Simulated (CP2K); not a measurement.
# PH2 (SMILES [PH2]): UPBE/TZV2P-MOLOPT-PBE-GTH (core potential)

What is the energy change on altering one bond length of PH2 at UPBE/TZV2P-MOLOPT-PBE-GTH (core potential)? 

Program for the calculation: CP2K 2026.2.

1 further run of the same task is left out (set aside as unsound or not needed).

### Step 1. The structure to begin with

PH2 has 3 atoms, charge 0, and is taken as a doublet. As SMILES, `[PH2]`. The shape is that of a PBE0-D4/def2-TZVP optimisation.

Bond lengths: P1–H2 1.424 Å, P1–H3 1.424 Å. Angles: H2–P1–H3 91.5°.

### Step 2. A single-point energy at UPBE/TZV2P-MOLOPT-PBE-GTH (core potential)

molecule.xyz

```xyz
3

P      0.525730    -0.309370     0.258210
H      0.114640     1.051490     0.176750
H     -0.640370    -0.742120    -0.434970
```

calc.inp

```
&GLOBAL
    PROJECT_NAME calc
    RUN_TYPE ENERGY
    PRINT_LEVEL MEDIUM
&END GLOBAL
&FORCE_EVAL
    METHOD Quickstep
    &DFT
        BASIS_SET_FILE_NAME BASIS_MOLOPT_UZH
        POTENTIAL_FILE_NAME POTENTIAL_UZH
        CHARGE 0
        MULTIPLICITY 2
        SPIN_POLARIZED T
        &QS
            METHOD GPW
            EPS_DEFAULT 1.0E-10
        &END QS
        &MGRID
            CUTOFF 400
            REL_CUTOFF 50
            NGRIDS 4
        &END MGRID
        &POISSON
            PERIODIC NONE
            POISSON_SOLVER MULTIPOLE
        &END POISSON
        &SCF
            SCF_GUESS ATOMIC
            EPS_SCF 1.0E-06
            MAX_SCF 30
            &OT ON
                MINIMIZER CG
                PRECONDITIONER FULL_SINGLE_INVERSE
            &END OT
            &OUTER_SCF
                EPS_SCF 1.0E-06
                MAX_SCF 5
            &END OUTER_SCF
        &END SCF
        &XC
            &XC_FUNCTIONAL PBE
            &END XC_FUNCTIONAL
        &END XC
        &PRINT
            &MOMENTS
                PERIODIC F
                REFERENCE COM
                MAX_MOMENT 1
            &END MOMENTS
            &MO_CUBES
                NLUMO 3
                NHOMO -1
                WRITE_CUBE F
            &END MO_CUBES
            &HIRSHFELD OFF
            &END HIRSHFELD
        &END PRINT
    &END DFT
    &SUBSYS
        &CELL
            ABC [angstrom] 8.2 8.8 7.7
            PERIODIC NONE
        &END CELL
        &TOPOLOGY
            COORD_FILE_NAME molecule.xyz
            COORD_FILE_FORMAT XYZ
            &CENTER_COORDINATES
            &END CENTER_COORDINATES
        &END TOPOLOGY
        &KIND P
            BASIS_SET TZV2P-MOLOPT-PBE-GTH-q5
            POTENTIAL GTH-PBE-q5
        &END KIND
        &KIND H
            BASIS_SET TZV2P-MOLOPT-PBE-GTH-q1
            POTENTIAL GTH-PBE-q1
        &END KIND
    &END SUBSYS
&END FORCE_EVAL
```

Started as:

```sh
OMP_NUM_THREADS=1 cp2k.psmp -i calc.inp -o calc.out
```

What it wrote:

```text
CP2K| version string:                                       CP2K version 2026.2
[...]
 GLOBAL| Method name                                                        CP2K
[...]
 GLOBAL| Run type                                                         ENERGY
[...]
 DFT| Spin unrestricted (spin-polarized) Kohn-Sham calculation               UKS
 DFT| Multiplicity                                                             2
[...]
 DFT| Charge                                                                   0
[...]
 FUNCTIONAL| PBE:
 QS| Method:                                                                 GPW
[...]
 QS| Density cutoff [a.u.]:                                                200.0
[...]
 QS| Relative density cutoff [a.u.]:                                        25.0
[...]
                             - Atoms:                                          3
[...]
                             - Spherical basis functions:                     57
[...]
 Number of electrons:                                                          4
[...]
     1 OT CG       0.80E-01    0.8     0.07068799        -7.5093442153 -7.51E+00
[...]
    16 OT CG       0.19E+00    0.9     0.00000097        -7.7099317927 -2.18E-10
  *** SCF run converged in    16 steps ***
[...]
  Overlap energy of the core charge distribution:               0.00000005317289
  Self energy of the core charge distribution:                -19.20863511909886
  Core Hamiltonian energy:                                      4.46266468278309
  Hartree energy:                                               9.35317670932716
  Exchange-correlation energy:                                 -2.31713811886571
  Total energy:                                                -7.70993179268142
[...]
                     Mulliken Population Analysis
 #  Atom  Element  Kind  Atomic population (alpha,beta) Net charge  Spin moment
       1     P        1         2.994888     1.985167     0.019944     1.009721
       2     H        2         0.502799     0.507650    -0.010449    -0.004850
       3     H        2         0.502313     0.507183    -0.009496    -0.004870
 # Total charge and spin        4.000000     3.000000    -0.000000     1.000000
[...]
  Dipole moment [Debye]
    X= -0.4985370E+00 Y=  0.2859919E+00 Z= -0.2470307E+00  Total=      0.6255834
[...]
 HOMO - LUMO gap [eV] :    3.189397
 ENERGY| Total FORCE_EVAL ( QS ) energy [hartree]             -7.709931792681418
[...]
```

Run time: 23 s. Hardware: 1 thread of Arm Neoverse V2, shared host; peak memory 0.61 GiB.

### Step 3. The distorted shape

molecule.xyz

```xyz
3

P      1.019026    -1.942362     0.355960
H      0.114640     1.051490     0.176750
H     -0.147074    -2.375112    -0.337220
```

calc.inp, as its differences from that of step 2:

```diff
@@ -1,3 +1,3 @@
 &GLOBAL
-    PROJECT_NAME calc
+    PROJECT calc
     RUN_TYPE ENERGY
@@ -5,4 +5,5 @@
 &END GLOBAL
+
 &FORCE_EVAL
-    METHOD Quickstep
+    METHOD QUICKSTEP
     &DFT
@@ -10,5 +11,4 @@
         POTENTIAL_FILE_NAME POTENTIAL_UZH
-        CHARGE 0
         MULTIPLICITY 2
-        SPIN_POLARIZED T
+        LSD T
         &QS
@@ -30,5 +30,5 @@
             MAX_SCF 30
-            &OT ON
+            &OT
                 MINIMIZER CG
-                PRECONDITIONER FULL_SINGLE_INVERSE
+                PRECONDITIONER FULL_ALL
             &END OT
@@ -36,3 +36,3 @@
                 EPS_SCF 1.0E-06
-                MAX_SCF 5
+                MAX_SCF 8
             &END OUTER_SCF
@@ -50,3 +50,3 @@
             &MO_CUBES
-                NLUMO 3
+                NLUMO 5
                 NHOMO -1
@@ -60,3 +60,3 @@
         &CELL
-            ABC [angstrom] 8.2 8.8 7.7
+            ABC 8.2 10.4 7.7
             PERIODIC NONE
```

Started as:

```sh
OMP_NUM_THREADS=1 cp2k.psmp -i calc.inp > calc.out 2>&1
```

What it wrote:

```text
CP2K| version string:                                       CP2K version 2026.2
[...]
 GLOBAL| Method name                                                        CP2K
[...]
 GLOBAL| Run type                                                         ENERGY
[...]
 GENERATE| WARNING:: No connections detected for Hydrogen - Atom Nr:         2 !
 GENERATE|  Preliminary Number of Bonds generated:                             0
 GENERATE|  Achieved consistency in connectivity generation.
[...]
 DFT| Spin unrestricted (spin-polarized) Kohn-Sham calculation               UKS
 DFT| Multiplicity                                                             2
[...]
 DFT| Charge                                                                   0
[...]
 FUNCTIONAL| PBE:
 QS| Method:                                                                 GPW
[...]
 QS| Density cutoff [a.u.]:                                                200.0
[...]
 QS| Relative density cutoff [a.u.]:                                        25.0
[...]
                             - Atoms:                                          3
[...]
                             - Spherical basis functions:                     57
[...]
 Number of electrons:                                                          4
[...]
     1 OT CG       0.15E+00    0.9     0.09016064        -7.2771616575 -7.28E+00
[...]
    23 OT CG       0.22E+00    1.0     0.00000077        -7.5868429868 -1.29E-10
  *** SCF run converged in    23 steps ***
[...]
  Overlap energy of the core charge distribution:               0.00000002658761
  Self energy of the core charge distribution:                -19.20863511909886
  Core Hamiltonian energy:                                      4.36084976535915
  Hartree energy:                                               9.50428458619537
  Exchange-correlation energy:                                 -2.24334224583940
  Total energy:                                                -7.58684298679613
[...]
                     Mulliken Population Analysis
 #  Atom  Element  Kind  Atomic population (alpha,beta) Net charge  Spin moment
       1     P        1         3.460538     1.524779     0.014683     1.935759
       2     H        2         0.025814     0.966311     0.007874    -0.940497
       3     H        2         0.513648     0.508909    -0.022557     0.004739
 # Total charge and spin        4.000000     3.000000     0.000000     1.000000
[...]
  Dipole moment [Debye]
    X= -0.4050602E+00 Y= -0.1305141E+00 Z= -0.2407783E+00  Total=      0.4889600
[...]
 HOMO - LUMO gap [eV] :    3.595195
 ENERGY| Total FORCE_EVAL ( QS ) energy [hartree]             -7.586842986796130
[...]
```

Run time: 38 s. Hardware: 1 thread of Arm Neoverse V2, shared host; peak memory 0.68 GiB.

### Step 4. Summary of results

Level: UPBE/TZV2P-MOLOPT-PBE-GTH (core potential).

```
                                                         quantity        value
                                        first shape: total energy  -7.70993 Eh
                                       first shape: dipole moment       0.63 D
                  first shape: HOMO energy (highest over α and β)     -6.01 eV
                   first shape: LUMO energy (lowest over α and β)     -3.99 eV
                                                first shape: ⟨S²⟩        0.757
                                    distorted shape: total energy  -7.58684 Eh
                                   distorted shape: dipole moment       0.49 D
              distorted shape: HOMO energy (highest over α and β)     -6.15 eV
               distorted shape: LUMO energy (lowest over α and β)     -3.83 eV
                                            distorted shape: ⟨S²⟩        1.649
energy change with the P1–H2 bond stretched from 1.424 to 3.133 Å     3.349 eV
```

In words: With the P1–H2 bond stretched from 1.424 to 3.133 Å the energy rises by 3.35 eV (323 kJ/mol). The first shape isn't relaxed at this level, so the change isn't measured from a minimum. ⟨S²⟩ (distorted shape) is 1.65 where a pure doublet has 0.75: the reference is spin-contaminated.
